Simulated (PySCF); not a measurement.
# Functional benchmark on one molecule

Molecule: SMILES CC(C)[N+](=O)[O-], C$_{3}$H$_{7}$NO$_{2}$.

Mapped SMILES: `[CH3:1][CH:2]([CH3:3])[N+:4](=[O:5])[O-:6]` (H(Xn): hydrogen on atom n).

Geometry PBE0-D3(BJ)/def2-SVP throughout; GIAO in PySCF 2.14, gas phase, one conformer, non-relativistic; equivalent atoms averaged; basis pcSseg-1.

Reference values (measured; solution, not stated per compound (mostly CDCl3 or CCl4); Pretsch, Buehlmann, Badertscher, Structure Determination of Organic Compounds, 4th ed. (2009)): δ(C2) = 78.8 ppm, δ(C1/C3) = 20.8 ppm, δ(H(C2)) = 4.44 ppm, δ(H(C1)/H(C3)) = 1.53 ppm. Computed shifts are taken against TMS, calculated as an isolated molecule at each level.

Q: How do the functionals WP04, B97-2, BHandHLYP, CAM-B3LYP, wB97X-D, LC-wPBE perform against the reference? Times are CPU seconds on 1 thread of an Arm Neoverse V1, shared host.

A: 
```csv
functional,kind,C2,C1/C3,H(C2),H(C1)/H(C3),mean abs. error C,mean abs. error H,core-s
WP04,global hybrid,85.1,23.7,4.14,1.49,4.6,0.17,18
B97-2,global hybrid,79.4,22.6,4.15,1.46,1.2,0.18,15
BHandHLYP,global hybrid,80.4,22.2,4.16,1.48,1.5,0.17,13
CAM-B3LYP,range-separated hybrid,82.3,22.4,4.16,1.46,2.5,0.18,17
wB97X-D,range-separated hybrid,80.8,22.6,4.12,1.46,1.9,0.20,18
LC-wPBE,range-separated hybrid,80.0,21.4,4.07,1.44,0.9,0.23,26
```

For ¹³C the closest is LC-wPBE (0.9 ppm) and the furthest WP04 (4.6 ppm).

For ¹H the closest is BHandHLYP (0.17 ppm, with WP04, CAM-B3LYP, B97-2 practically level) and the furthest LC-wPBE (0.23 ppm). One molecule is a small sample, and vibrational and solvent effects are absent from the calculation.
